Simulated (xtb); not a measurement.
xtb input (GFN2-xTB):

```bash
xtb mol.xyz --gfn 2 --sp --chrg 0 --uhf 1
```
mol.xyz:
```
3

B     -0.00269306     0.50230670    -0.01136945
F      1.14286566    -0.13323795     0.01059612
F     -1.14136952    -0.14582133    -0.00427976
```

End of the output:

```
         :::::::::::::::::::::::::::::::::::::::::::::::::::::
         ::                     SUMMARY                     ::
         :::::::::::::::::::::::::::::::::::::::::::::::::::::
         :: total energy             -10.693075615919 Eh    ::
         :: gradient norm              0.029735364916 Eh/a0 ::
         :: HOMO-LUMO gap              2.611929769705 eV    ::
         ::.................................................::
         :: SCC energy               -10.726534035646 Eh    ::
         :: -> isotropic ES            0.038471802882 Eh    ::
         :: -> anisotropic ES         -0.000194930846 Eh    ::
         :: -> anisotropic XC         -0.003927325517 Eh    ::
         :: -> dispersion             -0.000555065778 Eh    ::
         :: repulsion energy           0.033458419727 Eh    ::
         :: add. restraining           0.000000000000 Eh    ::
         :: total charge              -0.000000000000 e     ::
         :::::::::::::::::::::::::::::::::::::::::::::::::::::

           -------------------------------------------------
          |                Property Printout                |
           -------------------------------------------------

    * Orbital Energies and Occupations

         #    Occupation            Energy/Eh            Energy/eV
      -------------------------------------------------------------
         1        2.0000           -0.8428890             -22.9362
         2        2.0000           -0.8418553             -22.9080
         3        2.0000           -0.5816171             -15.8266
         4        2.0000           -0.5638409             -15.3429
         5        2.0000           -0.5625009             -15.3064
         6        2.0000           -0.5570558             -15.1583
         7        2.0000           -0.5311981             -14.4546
         8        2.0000           -0.5251955             -14.2913
         9        1.0000           -0.3392878              -9.2325 (HOMO)
        10                         -0.2433012              -6.6206 (LUMO)
        11                          0.3842096              10.4549
        12                          0.4714412              12.8286
      -------------------------------------------------------------
                  HL-Gap            0.0959867 Eh            2.6119 eV
             Fermi-level           -0.3617681 Eh           -9.8442 eV

     #   Z          covCN         q      C6AA      α(0)
     1   5 B        1.444     0.440    37.082    12.829
     2   9 F        0.722    -0.220    11.452     3.996
     3   9 F        0.722    -0.220    11.452     3.996
Note: The following floating-point exceptions are signalling: IEEE_DENORMAL
normal termination of xtb

 Mol. C6AA /au·bohr⁶  :        155.662621
 Mol. C8AA /au·bohr⁸  :       4161.616467
 Mol. α(0) /au        :         20.821411

Wiberg/Mayer (AO) data.
largest (>0.10) Wiberg bond orders for each atom

 ---------------------------------------------------------------------------
     #   Z sym  total        # sym  WBO       # sym  WBO       # sym  WBO
 ---------------------------------------------------------------------------
     1   5 B    2.391 --     2 F    1.195     3 F    1.195
     2   9 F    1.255 --     1 B    1.195
     3   9 F    1.255 --     1 B    1.195
 ---------------------------------------------------------------------------

Topologies differ in total number of bonds
Writing topology from bond orders to xtbtopo.mol

molecular dipole:
                 x           y           z       tot (Debye)
 q only:       -0.003       0.534      -0.012
   full:       -0.001       0.279      -0.006       0.711
molecular quadrupole (traceless):
                xx          xy          yy          xz          yz          zz
 q only:       -2.233      -0.020       1.391      -0.020      -0.013       0.842
  q+dip:       -2.781      -0.021       1.087      -0.029       0.014       1.694
   full:       -3.293      -0.022       0.640      -0.039       0.045       2.653

           -------------------------------------------------
          | TOTAL ENERGY              -10.693075615919 Eh   |
          | GRADIENT NORM               0.029735364916 Eh/α |
          | HOMO-LUMO GAP               2.611929769705 eV   |
           -------------------------------------------------

------------------------------------------------------------------------
------------------------------------------------------------------------
 total:
 SCF:
```
